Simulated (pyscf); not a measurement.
**Four-centre exchange: H₃C–CH₂–NH₂ + H₂ -> H₃C–CH₃ + NH₃**

Gas phase, singlet surface, charge 0. Bonds broken: C2–N3, H11–H12. Bonds formed: C2–H11, N3–H12. Structures and frequencies: ωB97X-D3(BJ)/def2-SVP in PySCF.

Transition state (Å):

```xyz
12

C     -1.8511     0.8025    -0.5274
C     -0.4214     0.7426    -0.0565
N     -0.0243    -0.8725     0.9908
H     -2.3409    -0.1804    -0.4482
H     -2.4356     1.5102     0.0748
H     -1.8773     1.0840    -1.5976
H      0.0170     1.6886     0.2600
H      0.2225     0.2882    -0.8305
H      0.9271    -0.7562     1.3491
H     -0.1482    -1.8363     0.6498
H     -0.9716     0.9725     1.7842
H     -0.6694    -0.5216     1.7351
```

One imaginary mode, 1161i cm⁻¹; descent along it reached the two sides named.

```tsv
bond	change	reactant side (Å)	saddle	product side
C2–N3	breaks	1.460	1.966	3.8
H11–H12	breaks	0.765	1.525	3.0
C2–H11	forms	4.1	1.935	1.103
N3–H12	forms	2.501	1.046	1.020
```

Electronic energies relative to the separated reactants (kcal/mol):

```csv
level,barrier,reaction energy,reverse barrier
ωB97X-D3(BJ)/def2-TZVP,98.5,-21.7,120.2
PBE/def2-TZVP,85.1,-21.9,107.1
r²SCAN/def2-TZVP,91.3,-22.0,113.3
B3LYP-D3(BJ)/def2-TZVP,91.3,-22.0,113.3
PBE0-D3(BJ)/def2-TZVP,92.6,-22.0,114.6
M06-2X/def2-TZVP,99.0,-20.7,119.7
ωB97M-D3(BJ)/def2-TZVP,94.5,-22.3,116.9
HF/def2-TZVP,114.7,-25.2,139.9
```

With ωB97M-D3(BJ)/def2-TZVP energies and thermal terms (ideal gas, 1 atm, RRHO with modes under 100 cm⁻¹ raised to 100, one conformer, R ln 2 for chiral ones without a mode under 150 cm⁻¹), in kcal/mol:

```
T (K)   ΔH‡    ΔG‡     ΔH     ΔG
-----  ----  -----  -----  -----
298    94.5  101.9  -18.8  -20.1
600    94.2  109.6  -19.8  -21.1
900    94.2  117.3  -20.8  -21.5
1200   94.5  125.0  -21.6  -21.6
```

From the product side, CH₃• + CH₃• + NH₃ lies, by one bond made or cut, 18.8 kcal/mol under this saddle at ωB97M-D3(BJ)/def2-TZVP. The same reactants have a lower exit, to CH₃• + •H₂C–NH₂ + H₂ (no saddle counted: cutting one bond costs +88.3 kcal/mol at ωB97M-D3(BJ)/def2-TZVP, against +94.5 kcal/mol here). This is the saddle that the search found; another between the same sides may lie lower.
